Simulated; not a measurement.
Input (wB97X-V/def2-TZVP):

Input:
```yaml
crystal:
  periodic: [false, false, false]
  atoms:
    - {symbol: O, position_ang: [0.00702152, 0.00134342, 0.11666744]}
    - {symbol: H, position_ang: [-0.04995842, 0.75929218, -0.47415850]}
    - {symbol: H, position_ang: [-0.00621371, -0.77003954, -0.45918106]}
basis:
  gaussian:
    orbitals: def2-TZVP
hamiltonian:
  xc: {name: wB97X-V}
relax: {f_tol: 0.003, max_steps: 100}
```

Output:

```
Functional definition: wB97X-V
integrals: 0.01 GiB planned
239 factors; their error is unknown
integrals: 0.04 GiB planned
78 factors; integrals over basis functions are off by at most 2.4e-6 eV
mean field: 0.09 GiB planned
mean field evaluation 1: about -2076.7959 eV, gradient 4.4e1 eV
mean field evaluation 2: about -2076.6800 eV, gradient 4.6e1 eV
mean field evaluation 4: about -2079.7925 eV, gradient 2.7e-1 eV
mean field evaluation 8: about -2079.7938 eV, gradient 1.4e-3 eV
mean field -2079.79381825 eV, -76.4310130859 hartree, gradient 3.6e-5 eV, S^2 0.000000; 0 other end points of the search recorded, 0 dependent functions left out
the calculation of the forces begins
reference -2079.79381737 eV, -76.4310130535 hartree; 5, 5 occupied and 38, 38 virtual orbitals, 239 factors
relax step   1: F+E_penalty+E_count = -2079.79381825 eV  Δ(F+E_penalty+E_count) = +0.000e0 eV  max|allowed force component| = 7.197e-2 eV/Å  Δτ_max = 0.0000 Å  (23 SCF iters, accepted)
these checks for a lower state are left out or cut short: starts, cluster_reference, orbital_swaps, neighbouring_geometries, increment
integrals: 0.01 GiB planned
239 factors; their error is unknown
integrals: 0.04 GiB planned
78 factors; integrals over basis functions are off by at most 2.4e-6 eV
mean field: 0.09 GiB planned
mean field evaluation 16: about -2079.7938 eV, gradient 2.8e-1 eV
mean field -2079.79391169 eV, -76.4310165197 hartree, gradient 1.9e-5 eV, S^2 0.000000; 0 other end points of the search recorded, 0 dependent functions left out
the calculation of the forces begins
reference -2079.79391081 eV, -76.4310164873 hartree; 5, 5 occupied and 38, 38 virtual orbitals, 239 factors
relax step   2: F+E_penalty+E_count = -2079.79391169 eV  Δ(F+E_penalty+E_count) = -9.344e-5 eV  max|allowed force component| = 1.563e-2 eV/Å  Δτ_max = 0.0011 Å  (29 SCF iters, accepted)
these checks for a lower state are left out or cut short: starts, cluster_reference, orbital_swaps, neighbouring_geometries, increment
integrals: 0.01 GiB planned
239 factors; their error is unknown
integrals: 0.04 GiB planned
78 factors; integrals over basis functions are off by at most 2.4e-6 eV
mean field: 0.09 GiB planned
mean field -2079.79391592 eV, -76.4310166750 hartree, gradient 2.0e-5 eV, S^2 0.000000; 0 other end points of the search recorded, 0 dependent functions left out
the calculation of the forces begins
reference -2079.79391504 eV, -76.4310166427 hartree; 5, 5 occupied and 38, 38 virtual orbitals, 239 factors
relax step   3: F+E_penalty+E_count = -2079.79391592 eV  Δ(F+E_penalty+E_count) = -4.226e-6 eV  max|allowed force component| = 3.967e-4 eV/Å  Δτ_max = 0.0003 Å  (29 SCF iters, accepted)
integrals: 0.01 GiB planned
239 factors; their error is unknown
integrals: 0.04 GiB planned
78 factors; integrals over basis functions are off by at most 2.4e-6 eV
mean field: 0.09 GiB planned
mean field evaluation 32: about -2079.7938 eV, gradient 2.8e-1 eV
mean field -2079.79391592 eV, -76.4310166750 hartree, gradient 2.0e-5 eV, S^2 0.000000; 1 other end points of the search recorded, 0 dependent functions left out
the calculation of the forces begins
reference -2079.79391504 eV, -76.4310166427 hartree; 5, 5 occupied and 38, 38 virtual orbitals, 239 factors
Total energy: -2079.79391504 eV, -76.4310166427 hartree
Atom 0 at     0.007005     0.001340     0.116394 Å, force    -0.000024    -0.000005    -0.000397 eV/Å
Atom 1 at    -0.049912     0.757947    -0.474008 Å, force     0.000009     0.000102     0.000197 eV/Å
Atom 2 at    -0.006244    -0.768691    -0.459057 Å, force     0.000015    -0.000097     0.000199 eV/Å
Dipole moment:    -0.025947    -0.004964    -0.431121 e Å
```
